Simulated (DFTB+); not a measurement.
# C3H3NO (SMILES C=C1N=C1O) at DFTB2-D4

What is the energy change on altering one bond length of C3H3NO at DFTB2-D4? 

Program for the calculation: DFTB+ 25.1.

7 further runs of the same task are left out: 7 set aside as unsound or not needed.

## 1. The molecule

C3H3NO: 8 atoms, total charge 0, spin state singlet. SMILES: `C=C1N=C1O`. The coordinates come from a GFN2-xTB relaxation. This is one conformer, not always the lowest.

Bond lengths: C1–C2 1.307 Å, C2–N3 1.454 Å, C2–C4 1.398 Å, N3–C4 1.289 Å, C4–O5 1.296 Å, C1–H6 1.075 Å, C1–H7 1.076 Å, O5–H8 0.971 Å. Some angles: C1–C2–N3 148.0°, C1–C2–C4 158.3°, N3–C2–C4 53.7°, C2–N3–C4 60.9°, C2–C4–N3 65.4°, C2–C4–O5 150.2°, N3–C4–O5 144.4°, C2–C1–H6 121.1°, C2–C1–H7 120.8°, C4–O5–H8 111.6°.

## 2. Energy and gradient at DFTB2-D4

Input file geo.xyz:

```xyz
8

C      0.024910     1.667010     0.049110
C      0.251800     0.379560     0.040810
N      1.218880    -0.703060     0.130270
C     -0.027830    -0.988150    -0.031940
O     -0.879320    -1.955960    -0.164150
H      0.827710     2.372010     0.169940
H     -0.973980     2.051450    -0.059620
H     -0.442160    -2.822870    -0.134410
```

Input file dftb_in.hsd:

```
# DFTB2 energy and gradient
Geometry = xyzFormat {
  <<< "geo.xyz"
}
Hamiltonian = DFTB {
  SCC = Yes
  SlaterKosterFiles = Type2FileNames {
    Prefix = "slakos/"
    Separator = ""
    Suffix = ".spl"
    LowerCaseTypeName = Yes
  }
  MaxAngularMomentum = {
    C = "p"
    N = "p"
    O = "p"
    H = "s"
  }
  Charge = 0
  SCCTolerance = 1e-08
  MaxSCCIterations = 300
  Filling = Fermi {
    Temperature [Kelvin] = 300
  }
  SpinPolarisation = Colinear {
    UnpairedElectrons = 0
  }
  SpinConstants = {
    ShellResolvedSpin = No
    C = -0.023
    N = -0.026
    O = -0.028
    H = -0.072
  }
  Dispersion = DftD4 {
    s6 = 1.0
    s8 = 1.2916225
    s9 = 0.0
    a1 = 0.5965326
    a2 = 4.8778602
  }
}
Analysis = {
  PrintForces = Yes
}
Options = {
  WriteResultsTag = Yes
}
ParserOptions = {
  ParserVersion = 14
}
```

Launch:

```bash
$ dftb+ > run.log
```

Standard output:

```text
|  DFTB+ development version (commit: a23bfb2)

Reading input file 'dftb_in.hsd'
Parser version: 14

--------------------------------------------------------------------------------
Reading SK-files:
./slakos/cc.spl
./slakos/cn.spl
./slakos/co.spl
./slakos/ch.spl
./slakos/nn.spl
./slakos/no.spl
./slakos/nh.spl
./slakos/oo.spl
./slakos/oh.spl
./slakos/hh.spl
Done.

Processed input in HSD format written to 'dftb_pin.hsd'

Starting initialization...
--------------------------------------------------------------------------------
OpenMP threads:              1
Chosen random seed:          324037660
Current stacksize:           unlimited
Mode:                        Static calculation
Self consistent charges:     Yes
SCC-tolerance:                 0.100000E-07
Max. scc iterations:                    300
Shell resolved Hubbard:      No
Spin polarisation:           Yes
Nr. of up electrons:            13.000000
Nr. of down electrons:          13.000000
Periodic boundaries:         No
Electronic solver:           Relatively robust
Mixer:                       Broyden mixer
Mixing parameter:                  0.200000
Nr. of chrg. vec. in memory:            300
Max. SCC-cycles:                        300
Electronic temperature:              0.950045E-03 H      0.258520E-01 eV
Initial charges:             Set automatically (system chrg:   0.000E+00)
Included shells:             C:  s, p
                             N:  s, p
                             O:  s, p
                             H:  s
Using DFT-D4 dispersion corrections
Spin coupling constants:     C   1(s)-1(s):  -0.230000E-01
                             C   1(s)-2(p):  -0.230000E-01
                             C   2(p)-1(s):  -0.230000E-01
                             C   2(p)-2(p):  -0.230000E-01
                             N   1(s)-1(s):  -0.260000E-01
                             N   1(s)-2(p):  -0.260000E-01
                             N   2(p)-1(s):  -0.260000E-01
                             N   2(p)-2(p):  -0.260000E-01
                             O   1(s)-1(s):  -0.280000E-01
                             O   1(s)-2(p):  -0.280000E-01
                             O   2(p)-1(s):  -0.280000E-01
                             O   2(p)-2(p):  -0.280000E-01
                             H   1(s)-1(s):  -0.720000E-01
Extra options:
                             Mulliken analysis
                             Force calculation
Force type                   original

--------------------------------------------------------------------------------

***  Geometry step: 0

 iSCC Total electronic   Diff electronic      SCC error
    1   -0.12318884E+02    0.00000000E+00    0.58990313E+00
    2   -0.12291227E+02   -0.12318884E+02    0.39739983E+00
    3   -0.12335340E+02    0.27657654E-01    0.18163670E+00
    4   -0.12346384E+02   -0.44113043E-01    0.32166626E-01
    5   -0.12346662E+02   -0.11044698E-01    0.10014688E-01
    6   -0.12346717E+02   -0.27807242E-03    0.46946407E-02
    7   -0.12346723E+02   -0.54903983E-04    0.12775796E-02
    8   -0.12346723E+02   -0.54864164E-05    0.75052828E-03
    9   -0.12346723E+02   -0.23608641E-06    0.11113003E-03
   10   -0.12346723E+02   -0.83354950E-07    0.17931202E-04
   11   -0.12346723E+02   -0.18202293E-08    0.35006450E-04
   12   -0.12346723E+02    0.60445871E-10    0.32914254E-05
   13   -0.12346723E+02   -0.15776180E-09    0.54131824E-06
   14   -0.12346723E+02   -0.22541968E-11    0.84869510E-07
   15   -0.12346723E+02   -0.55067062E-13    0.13980839E-09

Total Energy:                      -11.8170102668 H         -321.5572 eV
Extrapolated to 0K:                -11.8170102668 H         -321.5572 eV
Total Mermin free energy:          -11.8170102668 H         -321.5572 eV
Force related energy:              -11.8170102668 H         -321.5572 eV

--------------------------------------------------------------------------------
--------------------------------------------------------------------------------
SCC                                    +       0.02 ( 84.7%)       0.03 ( 90.3%)
--------------------------------------------------------------------------------
Missing                                +       0.00 ( 15.3%)       0.00 (  9.7%)
Total                                  =       0.02 (100.0%)       0.03 (100.0%)
--------------------------------------------------------------------------------
```

detailed.out:

```text
Fermi distribution function

Calculation with static geometry

********************************************************************************
 iSCC Total electronic   Diff electronic      SCC error
   15   -0.12346723E+02   -0.55067062E-13    0.13980839E-09
********************************************************************************

 Total charge:    -0.00000000

 Atomic gross charges (e)
 Atom           Charge
    1      -0.30570922
    2       0.07733255
    3      -0.32645520
    4       0.36398054
    5      -0.30722019
    6       0.09313628
    7       0.08212039
    8       0.32281486

Nr. of electrons (up):     13.00000000
Atom populations (up)
 Atom       Population
    1       2.15285461
    2       1.96133373
    3       2.66322760
    4       1.81800973
    5       3.15361009
    6       0.45343186
    7       0.45893980
    8       0.33859257

l-shell populations (up)
 Atom Sh.   l       Population
    1   1   0       0.61297623
    1   2   1       1.53987838
    2   1   0       0.56216723
    2   2   1       1.39916650
    3   1   0       0.80421115
    3   2   1       1.85901646
    4   1   0       0.52209000
    4   2   1       1.29591973
    5   1   0       0.84567048
    5   2   1       2.30793962
    6   1   0       0.45343186
    7   1   0       0.45893980
    8   1   0       0.33859257

Orbital populations (up)
 Atom Sh.   l   m       Population  Label
    1   1   0   0       0.61297623  s
    1   2   1  -1       0.45583704  p_y
    1   2   1   0       0.60644954  p_z
    1   2   1   1       0.47759180  p_x
    2   1   0   0       0.56216723  s
    2   2   1  -1       0.39522100  p_y
    2   2   1   0       0.47779453  p_z
    2   2   1   1       0.52615097  p_x
    3   1   0   0       0.80421115  s
    3   2   1  -1       0.58656392  p_y
    3   2   1   0       0.59786781  p_z
    3   2   1   1       0.67458472  p_x
    4   1   0   0       0.52209000  s
    4   2   1  -1       0.43718557  p_y
    4   2   1   0       0.41483550  p_z
    4   2   1   1       0.44389867  p_x
    5   1   0   0       0.84567048  s
    5   2   1  -1       0.58352673  p_y
    5   2   1   0       0.90121742  p_z
    5   2   1   1       0.82319547  p_x
    6   1   0   0       0.45343186  s
    7   1   0   0       0.45893980  s
    8   1   0   0       0.33859257  s

Nr. of electrons (down):     13.00000000
Atom populations (down)
 Atom       Population
    1       2.15285461
    2       1.96133373
    3       2.66322760
    4       1.81800973
    5       3.15361009
    6       0.45343186
    7       0.45893980
    8       0.33859257

l-shell populations (down)
 Atom Sh.   l       Population
    1   1   0       0.61297623
    1   2   1       1.53987838
    2   1   0       0.56216723
    2   2   1       1.39916650
    3   1   0       0.80421115
    3   2   1       1.85901646
    4   1   0       0.52209000
    4   2   1       1.29591973
    5   1   0       0.84567048
    5   2   1       2.30793962
    6   1   0       0.45343186
    7   1   0       0.45893980
    8   1   0       0.33859257

Orbital populations (down)
 Atom Sh.   l   m       Population  Label
    1   1   0   0       0.61297623  s
    1   2   1  -1       0.45583704  p_y
    1   2   1   0       0.60644954  p_z
    1   2   1   1       0.47759180  p_x
    2   1   0   0       0.56216723  s
    2   2   1  -1       0.39522100  p_y
    2   2   1   0       0.47779453  p_z
    2   2   1   1       0.52615097  p_x
    3   1   0   0       0.80421115  s
    3   2   1  -1       0.58656392  p_y
    3   2   1   0       0.59786781  p_z
    3   2   1   1       0.67458472  p_x
    4   1   0   0       0.52209000  s
    4   2   1  -1       0.43718557  p_y
    4   2   1   0       0.41483550  p_z
    4   2   1   1       0.44389867  p_x
    5   1   0   0       0.84567048  s
    5   2   1  -1       0.58352673  p_y
    5   2   1   0       0.90121742  p_z
    5   2   1   1       0.82319547  p_x
    6   1   0   0       0.45343186  s
    7   1   0   0       0.45893980  s
    8   1   0   0       0.33859257  s

Spin  up
Fermi level:                        -0.1213624428 H           -3.3024 eV
Band energy:                        -5.9624340010 H         -162.2461 eV
TS:                                  0.0000000000 H            0.0000 eV
Band free energy (E-TS):            -5.9624340010 H         -162.2461 eV
Extrapolated E(0K):                 -5.9624340010 H         -162.2461 eV
Input / Output electrons (up):     13.0000000000     13.0000000000

Spin  down
Fermi level:                        -0.1213624428 H           -3.3024 eV
Band energy:                        -5.9624340010 H         -162.2461 eV
TS:                                  0.0000000000 H            0.0000 eV
Band free energy (E-TS):            -5.9624340010 H         -162.2461 eV
Extrapolated E(0K):                 -5.9624340010 H         -162.2461 eV
Input / Output electrons (down):     13.0000000000     13.0000000000

Energy H0:                         -12.3695035513 H         -336.5913 eV
Energy SCC:                          0.0227804508 H            0.6199 eV
Energy SPIN:                         0.0000000000 H            0.0000 eV
Total Electronic energy:           -12.3467231005 H         -335.9714 eV
Repulsive energy:                    0.5319035994 H           14.4738 eV
Dispersion energy:                  -0.0021907657 H           -0.0596 eV
Total energy:                      -11.8170102668 H         -321.5572 eV
Extrapolated to 0:                 -11.8170102668 H         -321.5572 eV
Total Mermin free energy:          -11.8170102668 H         -321.5572 eV
Force related energy:              -11.8170102668 H         -321.5572 eV

Non-constrained calculation

SCC converged

Total Forces
    1     -0.002729004330      0.029803920460      0.000606113201
    2      0.009429196802     -0.012101511622      0.000873341279
    3      0.034711992971      0.002195100415      0.004269589100
    4     -0.019742438726     -0.005716977026     -0.002584861758
    5     -0.023644046558     -0.020600243259     -0.003499930074
    6      0.008864865194      0.008725771237      0.001322624095
    7     -0.011583593004      0.004680620829     -0.001374629934
    8      0.004693027651     -0.006986681034      0.000387754092

Maximal derivative component:        0.347120E-01 au

Dipole moment:   -0.51337605   -1.00417332   -0.09077882 au
Dipole moment:   -1.30487188   -2.55235421   -0.23073676 Debye
```

Wall time 0.12 s (1 thread of Intel Xeon Platinum 8223CL at 3.00GHz (Skylake/Cascade Lake), shared host).

(Part 1 of 2 ends here.)
